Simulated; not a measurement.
Input (LC-wPBE/def2-TZVPD):

Input:
```yaml
crystal:
  periodic: [false, false, false]
  atoms:
    - {symbol: Al, position_ang: [-0.00224844, 0.48080362, 0.00489246]}
    - {symbol: F, position_ang: [1.43233011, -0.34050959, -0.00814095]}
    - {symbol: F, position_ang: [-1.42908236, -0.35398453, 0.00107407]}
basis:
  gaussian:
    orbitals: def2-TZVPD
hamiltonian:
  xc: {name: LC-wPBE}
magnetization: {spin_polarized: true, initial_magnetization: 1}
output: {forces: true}
```

Output:

```
Functional definition: LC-wPBE
integrals: 0.04 GiB planned
658 factors; their error is unknown
integrals: 0.08 GiB planned
223 factors; integrals over basis functions are off by at most 4.3e-5 eV
mean field: 0.47 GiB planned
mean field evaluation 1: about -12026.3745 eV, gradient 3.8e1 eV
mean field evaluation 2: about -12024.5991 eV, gradient 5.1e1 eV
mean field evaluation 4: about -12031.0316 eV, gradient 6.6e-1 eV
mean field evaluation 8: about -12031.0445 eV, gradient 8.4e-2 eV
mean field evaluation 16: about -12031.0446 eV, gradient 6.3e-5 eV
mean field -12031.04460694 eV, -442.1327343702 hartree, gradient 6.3e-5 eV, S^2 0.751186; 0 other end points of the search recorded, 0 dependent functions left out
the calculation of the forces begins
reference -12031.04460695 eV, -442.1327343705 hartree; 16, 15 occupied and 107, 108 virtual orbitals, 658 factors
Total energy: -12031.04460695 eV, -442.1327343705 hartree
Atom 0 at    -0.002248     0.480804     0.004892 Å, force     0.000225    -0.048191    -0.000490 eV/Å
Atom 1 at     1.432330    -0.340510    -0.008141 Å, force    -0.093682     0.023655     0.000547 eV/Å
Atom 2 at    -1.429082    -0.353985     0.001074 Å, force     0.093457     0.024536    -0.000056 eV/Å
Dipole moment:    -0.001767     0.377807     0.003844 e Å
```

It need not be the lowest isomer of its formula.
